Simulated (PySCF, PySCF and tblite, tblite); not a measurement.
# C2H5NO: a path driven as rotation about a bond, and NMR exchange

Aim: the barrier and rate of rotation about a bond in C2H5NO (`CNC=O`), and what it does to NMR lines.

Programs: PySCF 2.14.0 with density-fitted response routines of our own, and tblite 0.8.0. All values are computed, except where a source is named. Atoms count from 0 throughout.

## 1. The molecule as given

9 atoms, charge 0, multiplicity 1; geometry from: force field or distance geometry start.

Bonds of the start (Å): C0–H4 1.09, C0–H5 1.10, C0–H6 1.09, C0–N1 1.42, C2–H8 1.10, C2–O3 1.23, N1–C2 1.38, N1–H7 1.01.

## 2. GFN2-xTB relaxation, start minimum

Job settings and geometry (Å):

```
{"job": {"xc": "GFN2-xTB", "basis": "xTB", "kind": "relax"}, "charge": 0, "multiplicity": 1}
C     -1.085100     0.208100    -0.055700
N      0.123700    -0.487200     0.229100
C      1.362900     0.058600    -0.024600
O      1.551100     1.190700    -0.480200
H     -0.975000     1.281200     0.131000
H     -1.352100     0.042000    -1.107400
H     -1.884800    -0.184600     0.579700
H      0.091500    -1.465500     0.496100
H      2.181500    -0.637300     0.206800
```

The run is started by

```console
$ OMP_NUM_THREADS=1 python ens_run.py task.json out
```

The driver reads the study from task.json and runs its stages one after another.

Standard output:

```text
step      E/eV     max force
  0    -375.72186    2.326
  1    -375.77024    2.248
  2    -375.79620    0.643
  3    -375.80147    0.248
  4    -375.80363    0.145
  5    -375.80533    0.129
  6    -375.80597    0.078
  7    -375.80659    0.068
  8    -375.80704    0.080
  9    -375.80750    0.083
 10    -375.80798    0.079
 11    -375.80857    0.071
 12    -375.80927    0.081
 13    -375.81007    0.093
 14    -375.81084    0.075
 15    -375.81140    0.058
 16    -375.81175    0.049
 17    -375.81201    0.044
 18    -375.81228    0.052
 19    -375.81266    0.064
 20    -375.81326    0.097
 21    -375.81411    0.118
 22    -375.81533    0.118
 23    -375.81715    0.138
 24    -375.81986    0.177
 25    -375.82301    0.212
 26    -375.82542    0.163
 27    -375.82591    0.198
 28    -375.82859    0.200
 29    -375.82986    0.113
 30    -375.83178    0.082
 31    -375.83252    0.100
 32    -375.83333    0.095
 33    -375.83375    0.065
 34    -375.83395    0.040
 35    -375.83409    0.046
 36    -375.83431    0.046
 37    -375.83485    0.054
 38    -375.83513    0.042
 39    -375.83523    0.029
 40    -375.83529    0.024
 41    -375.83534    0.020
 42    -375.83541    0.019
 43    -375.83543    0.014
 44    -375.83544    0.009
 45    -375.83545    0.007
 46    -375.83545    0.005
 47    -375.83545    0.005
 48    -375.83546    0.006
 49    -375.83546    0.005
 50    -375.83546    0.005
 51    -375.83547    0.004
 52    -375.83547    0.001
```

Gain 0.114 eV; displacement 0.28 Å root mean square.

## 3. Relaxed scan, rotation

Job settings and geometry (Å):

```
{"job": {"xc": "GFN2-xTB", "basis": "xTB", "coordinate": [["t", [3, 2, 1, 0], 0.25], ["t", [3, 2, 1, 7], 0.25], ["t", [8, 2, 1, 0], 0.25], ["t", [8, 2, 1, 7], 0.25]], "kind": "drive"}, "charge": 0, "multiplicity": 1}
C     -1.090288     0.185748    -0.094413
N      0.151388    -0.527682     0.089327
C      1.346257     0.089342     0.059321
O      1.520230     1.267952    -0.119274
H     -0.840597     1.234369    -0.246403
H     -1.627107    -0.189181    -0.967678
H     -1.726822     0.088487     0.786911
H      0.101952    -1.521114     0.246119
H      2.178550    -0.621927     0.220911
```

Standard output:

```text
point  coordinate     E/eV
  0     14.100     -375.78667
  1     28.300     -375.64614
  2     43.100     -375.44757
  3     58.100     -375.22317
  4     73.800     -375.04432
  5     89.900     -374.96656
  6    106.100     -375.03471
  7    121.900     -375.22610
  8    137.100     -375.46614
  9    151.600     -375.67767
 10    165.800     -375.81473
 11    179.900     -375.85840
```

The highest point is number 5, 18.9 kcal/mol above the first.

## 4. Nudged elastic band, leg 1

Changed since step 3:

```diff
@@ -1,2 +1,2 @@
-{"job": {"xc": "GFN2-xTB", "basis": "xTB", "coordinate": [["t", [3, 2, 1, 0], 0.25], ["t", [3, 2, 1, 7], 0.25], ["t", [8, 2, 1, 0], 0.25], ["t", [8, 2, 1, 7], 0.25]], "kind": "drive"}, "charge": 0, "multiplicity": 1}
+{"job": {"xc": "GFN2-xTB", "basis": "xTB", "kind": "neb"}, "charge": 0, "multiplicity": 1}
 C     -1.090288     0.185748    -0.094413
```

Standard output:

```text
image   E - E0 / eV
  0       0.0000
  1       0.0345
  2       0.3722
  3       0.8680
  4       0.5461
  5       0.0985
  6      -0.0289
```

The highest point is number 3, 20.0 kcal/mol above the first.

## 5. Saddle search, leg 1

Job settings and geometry (Å):

```
{"job": {"xc": "GFN2-xTB", "basis": "xTB", "kind": "saddle"}, "charge": 0, "multiplicity": 1}
C     -1.028636     0.171248    -0.266289
N      0.159331    -0.681375    -0.172195
C      1.316253     0.057763     0.196484
O      1.458264     0.684593     1.201899
H     -0.864304     0.897250    -1.061402
H     -1.876497    -0.455623    -0.532732
H     -1.251497     0.708276     0.662522
H     -0.013778    -1.377191     0.552638
H      2.100864    -0.004942    -0.580925
```

Standard output:

```text
step      E/eV     max force
  0    -374.96742   0.0181
  1    -374.96768   0.0108
  2    -374.96769   0.0000
lowest wavenumbers (cm-1): -371.8 194.7 258.7 592.6 791.4 897.0
```

Point group C1; 1 imaginary mode, 372i cm⁻¹, carried by H8, C2, O3, H7. Steps downhill from it reached both ends.

## 6. Saddle search, other pyramid

Job settings and geometry (Å):

```
{"job": {"xc": "GFN2-xTB", "basis": "xTB", "kind": "saddle"}, "charge": 0, "multiplicity": 1}
C      0.462322    -2.098628    -0.384565
N      0.160495    -0.679856    -0.179616
C      1.314868     0.057830     0.201077
O      1.449816     0.678147     1.211583
H      0.759246    -2.523828     0.573453
H     -0.444275    -2.594797    -0.722838
H      1.264383    -2.270186    -1.111407
H     -0.178288    -0.300550    -1.063273
H      2.103851     0.003030    -0.572251
```

Standard output:

```text
step      E/eV     max force
  0    -374.89369   0.6254
  1    -374.90714   0.3005
  2    -374.90842   0.0632
  3    -374.90835   0.0241
  4    -374.90837   0.0055
  5    -374.90836   0.0266
  6    -374.90837   0.0000
lowest wavenumbers (cm-1): -296.8 204.9 275.2 547.5 775.6 913.4
```

Point group C1; 1 imaginary mode, 297i cm⁻¹, carried by H8, O3, C2, C0. Steps downhill from it reached both ends.

## 7. Shieldings, start: PBE0/pcSseg-1

Job settings and geometry (Å):

```
{"job": {"kind": "nmr", "xc": "PBE0", "basis": "pcSseg-1", "pop": false}, "charge": 0, "multiplicity": 1}
C     -1.090288     0.185748    -0.094413
N      0.151388    -0.527682     0.089327
C      1.346257     0.089342     0.059321
O      1.520230     1.267952    -0.119274
H     -0.840597     1.234369    -0.246403
H     -1.627107    -0.189181    -0.967678
H     -1.726822     0.088487     0.786911
H      0.101952    -1.521114     0.246119
H      2.178550    -0.621927     0.220911
```

Standard output:

```text
coarse grid: 7424 points
cycle   1  E = -208.7852371673  dE =  6.015e-01  |g| = 7.981e-01  |ddm| = 2.495e+00
cycle   2  E = -208.2423693231  dE =  5.429e-01  |g| = 1.811e+00  |ddm| = 2.292e+00
cycle   3  E = -208.9092211037  dE = -6.669e-01  |g| = 1.369e-01  |ddm| = 1.817e+00
cycle   4  E = -208.9117210599  dE = -2.500e-03  |g| = 9.304e-02  |ddm| = 1.481e-01
cycle   5  E = -208.9134623248  dE = -1.741e-03  |g| = 1.440e-02  |ddm| = 5.704e-02
cycle   6  E = -208.9135034183  dE = -4.109e-05  |g| = 4.903e-03  |ddm| = 1.099e-02
cycle   7  E = -208.9135084842  dE = -5.066e-06  |g| = 9.794e-04  |ddm| = 3.941e-03
final grid: 71480 points
cycle   8  E = -208.9446870090  dE = -3.549e-06  |g| = 1.179e-02  |ddm| = 1.614e-02
cycle   9  E = -208.9446100475  dE =  7.696e-05  |g| = 2.329e-02  |ddm| = 2.163e-02
cycle  10  E = -208.9447134293  dE = -1.034e-04  |g| = 1.746e-03  |ddm| = 1.571e-02
cycle  11  E = -208.9447140956  dE = -6.663e-07  |g| = 1.349e-04  |ddm| = 1.259e-03
cycle  12  E = -208.9447140994  dE = -3.815e-09  |g| = 7.383e-05  |ddm| = 1.580e-04
cycle  13  E = -208.9447141006  dE = -1.143e-09  |g| = 1.810e-05  |ddm| = 5.068e-05
cycle  14  E = -208.9447141006  dE = -5.753e-11  |g| = 6.738e-06  |ddm| = 1.709e-05
converged SCF energy = -208.9447141006

GIAO shielding tensors (ppm)
atom      isotropic    diamagn.    paramagn.     s11        s22        s33       span
  0 C      162.702     246.134     -83.431    132.636    168.893    186.578     53.942
  1 N      143.154     327.129    -183.976     44.692    165.161    219.609    174.916
  2 C       26.785     245.317    -218.532    -69.539     55.225     94.671    164.210
  3 O      -74.335     400.136    -474.470   -390.480   -185.960    353.437    743.917
  4 H       27.183      29.723      -2.540     22.804     27.577     31.168      8.364
  5 H       29.304      29.244       0.060     24.071     27.553     36.289     12.218
  6 H       29.305      29.252       0.053     24.069     27.557     36.288     12.219
  7 H       27.452      33.611      -6.159     22.130     28.037     32.188     10.058
  8 H       23.580      27.214      -3.634     19.794     23.561     27.385      7.591
```

Wall time 2 s (1 thread of AMD EPYC 9R45, shared host); peak memory 0.44 GiB.

This run: HOMO -7.42 eV, LUMO 0.95 eV; dipole 3.99 D.

## 8. Shieldings, saddle of leg 1: PBE0/pcSseg-1

Job settings and geometry (Å):

```
{"job": {"kind": "nmr", "xc": "PBE0", "basis": "pcSseg-1", "pop": false}, "charge": 0, "multiplicity": 1}
C     -1.027756     0.172459    -0.266996
N      0.160495    -0.679856    -0.179616
C      1.314868     0.057830     0.201077
O      1.449816     0.678147     1.211583
H     -0.874955     0.885050    -1.076701
H     -1.881363    -0.456205    -0.509208
H     -1.232993     0.725410     0.656669
H     -0.011963    -1.385864     0.535442
H      2.103851     0.003030    -0.572251
```

Standard output:

```text
coarse grid: 7424 points
cycle   1  E = -208.7614572302  dE =  5.220e-01  |g| = 7.637e-01  |ddm| = 2.503e+00
cycle   2  E = -208.4123621861  dE =  3.491e-01  |g| = 1.553e+00  |ddm| = 1.482e+00
cycle   3  E = -208.8728041907  dE = -4.604e-01  |g| = 1.369e-01  |ddm| = 1.110e+00
cycle   4  E = -208.8761065695  dE = -3.302e-03  |g| = 6.604e-02  |ddm| = 1.485e-01
cycle   5  E = -208.8769608479  dE = -8.543e-04  |g| = 1.127e-02  |ddm| = 4.586e-02
cycle   6  E = -208.8769845981  dE = -2.375e-05  |g| = 3.465e-03  |ddm| = 7.965e-03
cycle   7  E = -208.8769869071  dE = -2.309e-06  |g| = 1.008e-03  |ddm| = 2.518e-03
final grid: 71480 points
cycle   8  E = -208.9088902438  dE = -2.268e-06  |g| = 1.198e-02  |ddm| = 1.566e-02
cycle   9  E = -208.9088176741  dE =  7.257e-05  |g| = 2.308e-02  |ddm| = 2.008e-02
cycle  10  E = -208.9089174089  dE = -9.973e-05  |g| = 1.913e-03  |ddm| = 1.379e-02
cycle  11  E = -208.9089181957  dE = -7.868e-07  |g| = 1.478e-04  |ddm| = 1.212e-03
cycle  12  E = -208.9089182002  dE = -4.435e-09  |g| = 5.563e-05  |ddm| = 1.579e-04
cycle  13  E = -208.9089182008  dE = -6.371e-10  |g| = 1.444e-05  |ddm| = 4.277e-05
converged SCF energy = -208.9089182008

GIAO shielding tensors (ppm)
atom      isotropic    diamagn.    paramagn.     s11        s22        s33       span
  0 C      153.129     246.275     -93.146    125.754    150.514    183.120     57.366
  1 N      187.146     323.373    -136.227    136.166    172.720    252.551    116.385
  2 C       -7.663     246.690    -254.353   -109.682      4.795     81.897    191.580
  3 O     -320.477     399.952    -720.428   -808.733   -473.020    320.324   1129.057
  4 H       29.207      29.815      -0.608     24.998     27.718     34.904      9.906
  5 H       29.120      29.336      -0.215     25.376     27.195     34.789      9.414
  6 H       28.794      30.185      -1.391     23.969     27.616     34.797     10.829
  7 H       30.496      32.928      -2.432     24.677     28.544     38.267     13.590
  8 H       22.196      27.341      -5.144     18.364     22.279     25.946      7.582
```

It took 2.9 s on 1 thread of AMD EPYC 9R45, shared host; peak memory 0.45 GiB.

In short: HOMO -7.30 eV, LUMO -0.91 eV; dipole 1.69 D.

Orbitals, density, ELF and potential are computed afterwards from the orbital file.

Frontier orbitals at PBE0/pcSseg-1, with the share of their density that lies nearest to each atom:

| orbital | energy (eV) | lies on |
| --- | --- | --- |
| HOMO | -7.30 | N1 61 %; O3 14 %; H6 9 % |
| LUMO | -0.91 | C2 43 %; O3 32 %; H8 10 % |

ELF in a plane through or near 4 of the atoms.

Ten even steps from ' ' (0.00) to '@' (1.00):
```
                                                        
                                                        
                                                        
                                                        
                                                        
                                ......                  
              ....::::::      ::====--..                
              ..::==++==    ..==**##++..                
              ..--++++++::  ::==++++++--::..            
            ..==++::----++==++++##**--%%%%%%==..        
            --++**....##%%**##%%::--%%@@@@@@@@==        
            ::======++##====--##==**@@@@@@@@@@==        
              ........==######**....**@@@@@@##..        
                      --%%@@%%##      ++##**..          
                      ::##%%##++                        
                      ..==++++--                        
                                                        
                                                        
                                                        
                                                        
```
The map spans 9.1 Å across and 8.1 Å up, centred on the molecule. Atoms in the plane (x, y in Å): C0 (1.1, 0.2), N1 (-0.1, -0.7), C2 (-1.3, 0.1), H5 (1.9, -0.4).

log10 of the density (e/Å³) in the same plane.

Ten even steps from ' ' (-4.0) to '@' (2.1):
```
                                                        
                                                        
                                                        
                  ....    ..............                
            ..::::::::::::::::::::::::::....            
          ..::----------::::------------::..            
      ..::::--==========----====++++====--::....        
      ..::--====++++++++======++****++====--::..        
    ..::----==++********++++++********++====--::..      
    ..::----++****%%%%**********%%@@##**++==--::....    
    ..::----++++**############****####****++==--::..    
    ....::--==++++******##%%##************++==--::..    
      ..::::--======++****####**++++++++++==--::..      
        ....::::----==++******++========----::....      
            ....::----==++++++==----::::::::..          
              ....::----========--::::......            
                  ....::::--::::....                    
                        ........                        
                                                        
                                                        
```
The map spans 9.1 Å across and 8.1 Å up, centred on the molecule. Atoms in the plane (x, y in Å): C0 (1.1, 0.2), N1 (-0.1, -0.7), C2 (-1.3, 0.1), H5 (1.9, -0.4).

On the surface of density 0.002 e/bohr³ the electrostatic potential runs from -1.48 V near O3 to 1.63 V near H7.

(Continued in part 2 of 2.)
